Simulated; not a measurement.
**Antifluorite Na2Se**

Calculation: LDA (PAW).

Settings: plane-wave cutoff 520 eV, 8×8×8 k mesh, Fermi–Dirac smearing 0.01 eV, scalar-relativistic PAW data made under PBE.

Cell (relaxed at this level):

```
CELL_PARAMETERS angstrom
      0.00000     3.32221     3.32221
      3.32221     0.00000     3.32221
      3.32221     3.32221     0.00000
ATOMIC_POSITIONS crystal
  Na 0.25000 0.25000 0.25000
  Na 0.75000 0.75000 0.75000
  Se 0.00000 0.00000 0.00000
```

```yaml
bulk_modulus: 28.7 GPa
band_gap: 2.03 eV (direct)
pressure derivative B′ of the bulk modulus: 4.3
```

Note: the volume lies 7 % below that of the published cell.

Spin–orbit coupling is not included.

Cost on a shared machine: about 40 core-seconds (a rough figure).
